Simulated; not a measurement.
A run for the program: R-B3LYP/def2-TZVPPD on H2O (SMILES O) with ghost functions, monomers drawn apart or pushed together. Files ending in .json are basis or fitting sets from the Basis Set Exchange.

Input:
```yaml
crystal:
  periodic: [false, false, false]
  atoms:
    - {symbol: O, position_ang: [0.30031468, -0.42024948, 3.69523341]}
    - {symbol: H, position_ang: [0.14011956, -0.14419471, 2.77854337]}
    - {symbol: H, position_ang: [-0.09535135, 0.26522160, 4.24140277]}
basis:
  gaussian:
    orbitals: def2-TZVPPD.json
    ghost_atoms:
      - {symbol: O, position_ang: [-0.09233564, 0.24595125, 0.60454593]}
      - {symbol: H, position_ang: [0.77791662, 0.27314134, 0.19175156]}
      - {symbol: H, position_ang: [-0.55068712, -0.49808502, 0.19858741]}
hamiltonian:
  xc: {name: B3LYP}
scf: {lower_state_search: off}
```

Program output:

```
WARN dft: RAYON_NUM_THREADS=2 ignored (pool sized by the plan → 2); use --threads N
Functional definition: B3LYP
these checks for a lower state are left out or cut short: stability, starts, cluster_reference, orbital_swaps, neighbouring_geometries, increment
integrals: 0.03 GiB planned
588 factors; their error is unknown
mean field: 0.38 GiB planned
mean field evaluation 1: about -2076.1440 eV, gradient 5.5e1 eV
mean field evaluation 2: about -2063.8885 eV, gradient 9.7e1 eV
mean field evaluation 4: about -2080.8350 eV, gradient 4.1e-1 eV
mean field evaluation 8: about -2080.8376 eV, gradient 1.4e-3 eV
mean field -2080.83764618 eV, -76.4693730547 hartree, gradient 6.1e-6 eV, S^2 0.000000; 0 other end points of the search recorded, 0 dependent functions left out
reference -2080.83783425 eV, -76.4693799661 hartree; 5, 5 occupied and 143, 143 virtual orbitals, 588 factors
Total energy: -2080.83783425 eV, -76.4693799661 hartree
Checks for a lower state left out: stability, starts, cluster_reference, orbital_swaps, neighbouring_geometries, increment
```

The calculation finished and met its thresholds.

Cost: about 0.9 core-seconds (a rough figure).
